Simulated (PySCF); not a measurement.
**Substituent chemical shifts**

Parent skeleton `[CH2:1]=[CH2:2]`; one hydrogen on atom 1 is replaced by X. Hydrogens on one atom are averaged.

PySCF 2.14 calculation with geometry: GFN2-xTB and GIAO PBE0/pcSseg-1 shieldings; non-relativistic Hamiltonian, in vacuum, a single conformation.

Referencing at the same level of theory: ¹³C (186.93 ppm) and ¹H (31.72 ppm) vs TMS.

Parent (X = H): C1 130.9, C2 130.9, H(C1) 5.79, H(C2) 5.79 ppm. Effects are Δδ = δ(X) − δ(H), positive for deshielding.

(1) Give Δδ (ppm) for X = CF=CF2, cBu, OCHO, OCHF2, SO2CF3, CHF2, C2H5, OCOCH3, CH2CF3.

(2) Which position responds most, and to which substituents?

## Answers

(1) 
```tsv
X	SMILES	C1	C2	H(C1)	H(C2)
CF=CF2	C=CC(F)=C(F)F	-1.2	-9.6	+0.71	+0.01
cBu	C=CC1CCC1	+22.4	-13.1	+0.67	-0.65
OCHO	C=COC=O	+17.0	-26.6	+2.23	-0.63
OCHF2	C=COC(F)F	+23.2	-33.9	+0.85	-1.14
SO2CF3	C=CS(=O)(=O)C(F)(F)F	+12.6	+14.6	+0.94	+1.17
CHF2	C=CC(F)F	+9.8	-3.9	+0.37	+0.19
C2H5	C=CCC	+19.3	-10.7	+0.36	-0.50
OCOCH3	C=COC(C)=O	+18.4	-29.8	+2.09	-0.84
CH2CF3	C=CCC(F)(F)F	+6.2	-2.0	+0.45	-0.13
```

(2) C2: from -33.9 ppm with OCHF2 to +14.6 ppm with SO2CF3.

Timing: 9 timed runs behind this (PBE0/pcSseg-1 NMR shielding; inputs of 6 to 16 atoms) took 1.9 to 25 s of wall time each (median 9.2 s), on one thread (processor not recorded).
